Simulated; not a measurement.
Born–Oppenheimer molecular dynamics of C3H2O (6 atoms, charge 0, multiplicity 1). It goes on from the last frame of an earlier run, with new velocities.

Level of theory: RKS PBE-D4/def2-SVP.

- ensemble: NVT, Nosé–Hoover chain
- time step: 0.25 fs
- steps asked: 150
- set temperature: 500 K
- thermostat: time constant 3 fs, chain length 1
- seed: 101234

First frame:

```xyz
6
Properties=species:S:1:pos:R:3
C -0.638 0.044 -0.109
C 0.244 -0.887 0.107
C 0.868 -1.971 0.112
O 1.426 -3.014 0.195
H -1.315 0.026 -0.965
H -0.676 0.922 0.603
```

Task: What does the run give?

Result: All steps were run.

- steps done: 150
- time covered: 37.5 fs
- mean temperature over the second half: 501 K
- spread of the potential energy over the second half: 25.7 meV per atom
- mean potential energy of the second half above the start: 18.0 meV per atom

The conserved energy stayed within 0.2 meV per atom of its start (net change 0.025 meV per atom), so the integration is sound. A run of 0.037 ps of so small a system gives no equilibrium averages.

Task: What happens to the structure?

Result: The same pairs are bonded in the first frame and the last. Pairs count as bonded within 1.25 times the sum of covalent radii (0.12 Å more for H–H). The details hang on the random start.

Task: How do temperature and energy run in time?

Result: 
```csv
time (fs),T (K),potential energy less start (eV),conserved less start (meV/atom)
0.0,500,0.000,0.00
3.0,368,0.082,0.05
6.0,658,0.031,0.01
9.0,467,0.148,0.10
12.0,505,0.090,0.01
15.0,202,0.242,0.07
18.0,776,0.154,-0.01
21.0,712,0.295,0.09
24.0,429,0.284,0.10
27.0,510,0.153,0.07
30.0,464,0.045,0.05
33.0,552,-0.110,-0.02
36.0,258,-0.044,0.03
```

Run time: 2.4 min on 1 CPU thread of a shared host.
